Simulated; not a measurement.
Which isomer of C3HF2+ gives these data?

These gas-phase data were calculated for one isomer of C3HF2+ at PBE0-D3(BJ)/pcseg-1 (harmonic, unscaled wavenumbers; equilibrium rotational constants with average atomic masses):

- rotational constants: 51.23, 2.076, 1.995 GHz
- all wavenumbers above 1500 cm⁻¹: 3195, 2426, 1662

Candidates:

(1) `FC#C[CH+]F`, a singlet
(2) `[CH+]=C=C(F)F`, a singlet
(3) `Fc1[cH+]c1F`, a singlet

Q: Which candidate do the data belong to? Where the bands don't settle it, estimate the moments of inertia from typical bond lengths.

A: Candidate (1). No mode falls between 1950 and 2350 cm⁻¹, where the C=C=X stretch of (2) would stand. The rotational constants decide the rest: (3) would give 14.51, 3.798, 3.01 GHz.

The same quantities for all candidates:

```
     rotational constants (GHz)  wavenumbers above 1500 cm⁻¹  E above the lowest, PBE0-D3(BJ)/pcseg-1 (kcal/mol)
(1)         51.23, 2.076, 1.995             3195, 2426, 1662                                                21.7
(2)         11.85, 4.049, 3.018       3400, 2247, 1557, 1544                                                 6.1
(3)          14.51, 3.798, 3.01             3261, 2032, 1644                                                 0.0
```

Programs: an electronic-structure code.

Cost: 6 timed runs behind this (inputs of 6 atoms) took 5.4 to 29 s of wall time each (median 8.3 s), on 2 threads of Arm Neoverse V1. Launch command: `dft run input.yaml --threads 2 --pin off --max-ram 4350MiB --events-out events.jsonl --progress --plain --runs-dir runs`. The hosts were shared, so the times are rough. The program was a development build.
